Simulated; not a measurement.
Input (B3LYP-D3(BJ)/def2-TZVP):

Input:
```yaml
crystal:
  periodic: [false, false, false]
  atoms:
    - {symbol: P, position_ang: [-0.00688662, -0.00421516, 0.64553759]}
    - {symbol: H, position_ang: [0.03505491, 1.05959257, -0.29086934]}
    - {symbol: H, position_ang: [0.03299844, -1.01616290, -0.34727431]}
basis:
  gaussian:
    orbitals: def2-TZVP
hamiltonian:
  xc: b3lyp
  dispersion: d3bj
total_charge: 1
relax: {f_tol: 0.002, max_steps: 150}
```

Output:

```
Functional definition: B3LYP
integrals: 0.01 GiB planned
370 factors; their error is unknown
mean field: 0.09 GiB planned
mean field evaluation 1: about -9310.4062 eV, gradient 1.4e1 eV
mean field evaluation 2: about -9310.8915 eV, gradient 7.3e0 eV
mean field evaluation 4: about -9310.9860 eV, gradient 1.2e-1 eV
mean field evaluation 8: about -9310.9899 eV, gradient 6.9e-3 eV
mean field -9310.98988846 eV, -342.1725671853 hartree, gradient 5.6e-6 eV, S^2 0.000000; 0 other end points of the search recorded, 0 dependent functions left out
the calculation of the forces begins
reference -9310.99005543 eV, -342.1725733213 hartree; 8, 8 occupied and 41, 41 virtual orbitals, 370 factors
relax step   1: F+E_penalty+E_count = -9311.03231610 eV  Δ(F+E_penalty+E_count) = +0.000e0 eV  max|allowed force component| = 4.398e-1 eV/Å  Δτ_max = 0.0000 Å  (22 SCF iters, accepted)
these checks for a lower state are left out or cut short: starts, cluster_reference, orbital_swaps, neighbouring_geometries, increment
integrals: 0.01 GiB planned
370 factors; their error is unknown
mean field: 0.09 GiB planned
mean field evaluation 16: about -9310.9902 eV, gradient 2.3e-3 eV
mean field -9310.99413261 eV, -342.1727231550 hartree, gradient 2.5e-5 eV, S^2 0.000000; 0 other end points of the search recorded, 0 dependent functions left out
the calculation of the forces begins
reference -9310.99430014 eV, -342.1727293114 hartree; 8, 8 occupied and 41, 41 virtual orbitals, 370 factors
relax step   2: F+E_penalty+E_count = -9311.03659231 eV  Δ(F+E_penalty+E_count) = -4.276e-3 eV  max|allowed force component| = 9.346e-2 eV/Å  Δτ_max = 0.0259 Å  (24 SCF iters, accepted)
these checks for a lower state are left out or cut short: starts, cluster_reference, orbital_swaps, neighbouring_geometries, increment
integrals: 0.01 GiB planned
370 factors; their error is unknown
mean field: 0.09 GiB planned
mean field -9310.99514393 eV, -342.1727603204 hartree, gradient 2.5e-5 eV, S^2 0.000000; 0 other end points of the search recorded, 0 dependent functions left out
the calculation of the forces begins
reference -9310.99531140 eV, -342.1727664746 hartree; 8, 8 occupied and 41, 41 virtual orbitals, 370 factors
relax step   3: F+E_penalty+E_count = -9311.03758802 eV  Δ(F+E_penalty+E_count) = -9.957e-4 eV  max|allowed force component| = 7.781e-3 eV/Å  Δτ_max = 0.0114 Å  (25 SCF iters, accepted)
these checks for a lower state are left out or cut short: starts, cluster_reference, orbital_swaps, neighbouring_geometries, increment
integrals: 0.01 GiB planned
370 factors; their error is unknown
mean field: 0.09 GiB planned
mean field evaluation 32: about -9310.9951 eV, gradient 1.3e-2 eV
mean field -9310.99514549 eV, -342.1727603777 hartree, gradient 1.9e-5 eV, S^2 0.000000; 0 other end points of the search recorded, 0 dependent functions left out
the calculation of the forces begins
reference -9310.99531296 eV, -342.1727665322 hartree; 8, 8 occupied and 41, 41 virtual orbitals, 370 factors
relax step   4: F+E_penalty+E_count = -9311.03758940 eV  Δ(F+E_penalty+E_count) = -1.380e-6 eV  max|allowed force component| = 3.689e-4 eV/Å  Δτ_max = 0.0002 Å  (16 SCF iters, accepted)
integrals: 0.01 GiB planned
370 factors; their error is unknown
mean field: 0.09 GiB planned
mean field -9310.99514549 eV, -342.1727603777 hartree, gradient 2.6e-5 eV, S^2 0.000000; 1 other end points of the search recorded, 0 dependent functions left out
the calculation of the forces begins
reference -9310.99531296 eV, -342.1727665321 hartree; 8, 8 occupied and 41, 41 virtual orbitals, 370 factors
Total energy: -9311.03775687 eV, -342.1743263168 hartree
Atom 0 at    -0.007642    -0.004818     0.663341 Å, force    -0.000016    -0.000035     0.000369 eV/Å
Atom 1 at     0.035423     1.047723    -0.300164 Å, force     0.000009     0.000159    -0.000193 eV/Å
Atom 2 at     0.033386    -1.003690    -0.355783 Å, force     0.000007    -0.000124    -0.000177 eV/Å
Dipole moment:     0.007330     0.004678    -0.172812 e Å
```
